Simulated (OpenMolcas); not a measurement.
**A workflow on C4H8 (SMILES CC1CC1)**

Aim: a single-point energy (HF/ANO-S-MB), then the energy (CASSCF(4,4)/ANO-S-VDZP), then the energy (CASPT2(4,4)/ANO-S-VDZP) of C4H8. 

The calculation is run with OpenMolcas 26.06.

### 1 Starting point

C4H8: 12 atoms, total charge 0, spin state singlet. As SMILES, `CC1CC1`. The coordinates come from a PBE0-D4/def2-TZVP relaxation.

Bond lengths: C1–C2 1.501 Å, C2–C3 1.497 Å, C2–C4 1.497 Å, C3–C4 1.501 Å, C1–H5 1.094 Å, C1–H6 1.094 Å, C1–H7 1.094 Å, C2–H8 1.086 Å, C3–H9 1.083 Å, C3–H10 1.084 Å, C4–H11 1.084 Å, C4–H12 1.083 Å. Some angles: C1–C2–C3 120.0°, C1–C2–C4 120.1°, C3–C2–C4 60.2°, C2–C3–C4 59.9°, C2–C4–C3 59.9°, C1–C2–H8 114.8°, C3–C2–H8 115.5°, C4–C2–H8 115.5°, C2–C1–H5 111.4°, C2–C1–H6 111.4°.

### 2 A single-point energy at HF/ANO-S-MB (run 1)

struct.xyz

```xyz
12

C     -0.930100     1.036200    -0.440400
C     -0.402900    -0.134500     0.337700
C      1.045700    -0.195600     0.710600
C      0.495500    -1.131900    -0.325100
H     -1.829400     0.769600    -1.002800
H     -1.181000     1.872900     0.217600
H     -0.184100     1.390700    -1.157200
H     -1.092100    -0.541300     1.071500
H      1.317400    -0.603500     1.676300
H      1.683100     0.612900     0.371600
H      0.763100    -0.952500    -1.360100
H      0.391900    -2.178100    -0.065700
```

step1.input

```
* C4H8 Hartree-Fock

&GATEWAY
  Coord
  struct.xyz
  Basis
  ANO-S-MB
  Group
  NoSym

&SEWARD

&SCF
  PrOrbitals
  1 1
```

Run with:

```sh
$ export MOLCAS_MEM=1860
$ pymolcas step1.input > step1.log
```

What it wrote:

```text
--- Start Module: gateway ---
[...]
--- Stop Module: gateway /rc=_RC_ALL_IS_WELL_ ---
--- Start Module: seward ---
[...]
      Basis functions           28
--- Stop Module: seward /rc=_RC_ALL_IS_WELL_ ---
[...]
--- Start Module: scf ---
[...]
       Convergence after   9 Iterations
[...]
::    Total SCF energy                               -155.7204801261
[...]
      Total spin, S                                     0.0000000000
[...]
      Total electronic charge=   32.000000
      Total            charge=   -0.000000
[...]
      Dipole Moment (debye):
      Origin of the operator (angstrom)=    0.0422   -0.0845    0.0561
                   X= -1.4538E-01               Y=  1.0915E-01               Z= -2.1654E-02           Total=  1.8308E-01
      Quadrupole Moment (debye*angstrom):
[...]
--- Stop Module: scf /rc=_RC_ALL_IS_WELL_ ---
[...]
```

It took 2.2 s on 1 thread of Arm Neoverse V1, shared host; peak memory 0.37 GiB.

### 3 A single-point energy at CASSCF(4,4)/ANO-S-VDZP (RICD fitting) (run 2)

struct.xyz is that of step 2.

step2.input

```
&GATEWAY
Coord
struct.xyz
Basis
ANO-S-MB
Group
NoSym
&SEWARD
&RASSCF
FileOrb
$CurrDir/step1.ScfOrb
Alter
3
1 6 15
1 14 16
1 17 26
Spin
1
Nactel
4 0 0
Inactive
14
Ras2
4
OrbListing
Nothing
>>> COPY $Project.RunFile RUNFIL1
>>> COPY $Project.RasOrb INPORB
&GATEWAY
Coord
struct.xyz
Basis
ANO-S-VDZP
Group
NoSym
RICD
&SEWARD
>>> COPY $Project.RunFile RUNFIL2
&EXPBAS
&RASSCF
FileOrb
$Project.ExpOrb
Spin
1
Nactel
4 0 0
Inactive
14
Ras2
4
OrbListing
Nothing
OrbAppear
Compact
```

Run with:

```sh
$ export MOLCAS_MEM=1860
$ pymolcas step2.input > step2.log
```

What it wrote:

```text
--- Start Module: gateway ---
[...]
--- Stop Module: gateway /rc=_RC_ALL_IS_WELL_ ---
[...]
      Basis functions           28
[...]
      Number of active orbitals                  4
[...]
      Spin quantum number                      0.0
[...]
      Active orbitals                            4
[...]
      Number of CSFs                            20
[...]
      Number of root(s) required                 1
[...]
      Convergence after 15 iterations
[...]
      printout of CI-coefficients larger than  0.05 for root  1
      energy=    -155.747748
      conf/sym  1111     Coeff  Weight
             1  2200  -0.99167 0.98340
             6  2020   0.07556 0.00571
            11  ud02   0.05010 0.00251
            14  0202   0.05942 0.00353
      Natural orbitals and occupation numbers for root  1
      sym 1:   1.985763   1.980906   0.017954   0.015377
      ************************************************************************************************************************
      *                                                    Final results                                                     *
[...]
::    RASSCF root number  1 Total energy:   -155.74774834
[...]
      Basis functions           96
[...]
--- Start Module: expbas ---
[...]
--- Stop Module: expbas /rc=_RC_ALL_IS_WELL_ ---
[...]
      Convergence after 12 iterations
[...]
      Natural orbitals and occupation numbers for root  1
      sym 1:   1.984722   1.981317   0.018322   0.015639
      ************************************************************************************************************************
      *                                                    Final results                                                     *
[...]
::    RASSCF root number  1 Total energy:   -156.15704563
[...]
      Total electronic charge=   32.000000
      Total            charge=   -0.000000
[...]
```

Run time: 8.4 s. Hardware: 1 thread of Arm Neoverse V1, shared host; peak memory 0.37 GiB.

### 4 The energy at CASPT2(4,4)/ANO-S-VDZP (RICD fitting, ipea shift 0.25 Eh, pt2 variant SS) (run 3)

struct.xyz is that of step 3.

step3.input

```
* C4H8 CASPT2

&GATEWAY
  Coord=struct.xyz
  Basis=ANO-S-VDZP
  Group=NoSym
  RICD

&SEWARD

&RASSCF
  FileOrb=$CurrDir/step2.RasOrb
  Spin=1
  Nactel=4 0 0
  Inactive=14
  Ras2=4
  OrbListing=Nothing
  OrbAppear=Compact

&CASPT2
  Imaginary=0.2
```

Run with:

```sh
$ export MOLCAS_MEM=1860
$ pymolcas step3.input > step3.log
```

What it wrote:

```text
--- Start Module: gateway ---
[...]
--- Stop Module: gateway /rc=_RC_ALL_IS_WELL_ ---
[...]
      Basis functions           96
[...]
--- Start Module: rasscf ---
[...]
      Number of active orbitals                  4
[...]
      Spin quantum number                      0.0
[...]
      Active orbitals                            4
[...]
      Number of CSFs                            20
[...]
      Number of root(s) required                 1
[...]
      Convergence after  4 iterations
[...]
      printout of CI-coefficients larger than  0.05 for root  1
      energy=    -156.157046
      conf/sym  1111     Coeff  Weight
             1  2200  -0.99151 0.98310
             6  2020   0.07810 0.00610
            14  0202   0.06511 0.00424
      Natural orbitals and occupation numbers for root  1
      sym 1:   1.984722   1.981318   0.018322   0.015639
      ************************************************************************************************************************
      *                                                    Final results                                                     *
[...]
::    RASSCF root number  1 Total energy:   -156.15704563
[...]
      Total electronic charge=   32.000000
      Total            charge=   -0.000000
[...]
      Dipole Moment (debye):
      Origin of the operator (angstrom)=    0.0422   -0.0845    0.0561
                   X= -1.5729E-01               Y=  4.4546E-02               Z=  4.3248E-02           Total=  1.6910E-01
      Quadrupole Moment (debye*angstrom):
[...]
--- Stop Module: rasscf /rc=_RC_ALL_IS_WELL_ ---
[...]
--- Start Module: caspt2 ---
[...]
      E2 (Variational):          -0.5255311579
      Total energy:            -156.6825767919
[...]
      Reference weight:           0.84553
[...]
::    CASPT2 Root  1     Total energy:   -156.68257679
[...]
--- Stop Module: caspt2 /rc=_RC_ALL_IS_WELL_ ---
[...]
```

Run time: 6 s. Hardware: 1 thread of Arm Neoverse V1, shared host; peak memory 0.083 GiB.

### 5 Summary of results

```
                                                     quantity          value
                             run 1, HF/ANO-S-MB: total energy  -155.72048 Eh
                            run 1, HF/ANO-S-MB: dipole moment         0.18 D
                              run 1, HF/ANO-S-MB: HOMO energy      -13.83 eV
                              run 1, HF/ANO-S-MB: LUMO energy        8.06 eV
                            run 1, HF/ANO-S-MB: HOMO–LUMO gap       21.90 eV
                  run 2, CASSCF(4,4)/ANO-S-VDZP: total energy  -156.15705 Eh
run 2, CASSCF(4,4)/ANO-S-VDZP: dipole moment (CASSCF density)         0.17 D
                  run 3, CASPT2(4,4)/ANO-S-VDZP: total energy  -156.68258 Eh
run 3, CASPT2(4,4)/ANO-S-VDZP: dipole moment (CASSCF density)         0.17 D
```

Mulliken charges (run 2, CASSCF(4,4)/ANO-S-VDZP) run from -0.18 on C3 to +0.08 on H12. Mulliken charges (run 3, CASPT2(4,4)/ANO-S-VDZP) of the CASSCF density run from -0.18 on C3 to +0.08 on H12.
